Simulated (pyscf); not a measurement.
PySCF, gas phase, ωB97X-D3(BJ)/def2-SVP geometries. Correlated levels are frozen-core, on RHF or UHF. ΔMP2 is the change of the MP2 total energy from the triple- to the quadruple-zeta basis.

Question: How much does it cost (ΔH, 298 K, CCSD(T)/def2-TZVPP + ΔMP2(QZVPP)) to split cyclic C₄H₄ (SMILES [CH]C1C=C1) [singlet] at its C–H bond into cyclic C₄H₃ (SMILES [CH]=C1C=C1) [doublet] + H•?

Answer: C–H to cyclic C₄H₃ (SMILES [CH]=C1C=C1) [doublet] + H•: 1.92 eV. The H leaves the ring carbon next to the carbene centre, and a C=C bond forms between the two, so the radical is drawn with its spin on the exocyclic CH; how far it spreads was not checked. cyclic C₄H₄ (SMILES [CH]C1C=C1) [singlet] lies 3.83 eV over its isomer HC≡C–CH=CH₂, and others may lie lower still (electronic energy, ωB97M-D3(BJ)). cyclic C₄H₃ (SMILES [CH]=C1C=C1) [doublet] lies 1.33 eV over its isomer •HC=C=C=CH₂, and others may lie lower still (electronic energy, ωB97M-D3(BJ)). A restricted singlet here is unstable towards spin polarisation, as is usual where a triplet lies low; its energy is less safe. The CCSD(T) − MP2 part came from the unnamed code, without density fitting, on the same reference. A UHF reference is spin-contaminated (<S²> up to 0.86), which harms MP2 most.
